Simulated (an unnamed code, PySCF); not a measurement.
Molecule: C₄H₁₀O, charge 0, multiplicity 1. 
Coordinates optimised at B3LYP-D3(BJ)/def2-TZVP (unnamed code):
```
C
H 1 1.1007
O 1 1.4264 2 108.24
C 3 1.4095 1 114.85 2 -47.86
H 4 1.0893 3 107.06 1 172.43
H 4 1.0959 5 108.52 3 -121.71
H 4 1.0982 5 108.86 6 -117.86
C 1 1.5180 2 109.15 3 115.45
H 8 1.0900 1 110.46 2 -59.15
H 8 1.0911 9 108.75 1 -121.61
H 8 1.0917 9 108.33 10 -117.72
C 1 1.5254 2 108.90 3 -121.92
H 12 1.0904 1 111.90 2 57.96
H 12 1.0916 13 107.61 1 121.31
H 12 1.0919 13 108.43 14 117.16
```


Property: enthalpy of formation at 298 K (from the atomisation energy, B3LYP-D3(BJ)/def2-TZVP harmonic zero-point and thermal terms from PySCF, and the atoms' enthalpies of formation in the G2/97 table; no spin-orbit terms, and no core term in the frozen-core levels), in kcal/mol. Cores are frozen in the correlated levels unless marked. UHF or UKS for open shells. Spin-orbit coupling is left out. Non-relativistic. The coupled-cluster limit lacks core correlation, which all-electron functionals hold. CBS(X,Y): correlation extrapolated as X^-3; Hartree-Fock from the larger set.

| level | program | enthalpy of formation at 298 K (kcal/mol) | minus last row |
|---|---|---|---|
| HF/aug-cc-pVDZ | unnamed code | 309.9 | 367.7 |
| HF/aug-cc-pVTZ | unnamed code | 295.8 | 353.6 |
| SVWN5/def2-TZVPD | unnamed code | -251.1 | -193.3 |
| r2SCAN-D3(BJ)/def2-TZVPD | unnamed code + dftd3 | -59.6 | -1.8 |
| PBE0/6-31G* | unnamed code | -64.2 | -6.4 |
| PBE0/def2-QZVPP | unnamed code | -60.0 | -2.2 |
| BHLYP-D3(BJ)/def2-TZVPD | unnamed code + dftd3 | -25.1 | 32.7 |
| HSE06-D3(BJ)/def2-TZVPD | unnamed code + dftd3 | -63.4 | -5.6 |
| LC-wPBE-D4/def2-TZVPD | unnamed code + dftd4 | -61.5 | -3.7 |
| B2PLYP-D3(BJ)/def2-TZVPD | unnamed code + dftd3 | -45.1 | 12.7 |
| MP2/STO-3G | unnamed code | -68.9 | -11.1 |
| MP2/aug-cc-pVDZ | unnamed code | 9.6 | 67.4 |
| RI-MP2/aug-cc-pVTZ | unnamed code | -47.9 | 9.9 |
| SCS-MP2/cc-pVDZ | unnamed code | 31.0 | 88.8 |
| CCSD/6-31G | unnamed code | 138.5 | 196.3 |
| CCSD/cc-pVDZ | unnamed code | 47.7 | 105.5 |
| CCSD/cc-pVTZ | unnamed code | -11.8 | 46.0 |
| CCSD/CBS(cc-pVTZ,cc-pVQZ) | unnamed code | -39.0 | 18.8 |
| CCSD(T)/cc-pVQZ | unnamed code | -46.1 | 11.7 |
| CCSD(T) with core electrons/cc-pwCVTZ | unnamed code | -34.1 | 23.7 |
| CCSD(T)/CBS(cc-pVTZ,cc-pVQZ) | unnamed code | -57.8 | 0.0 |
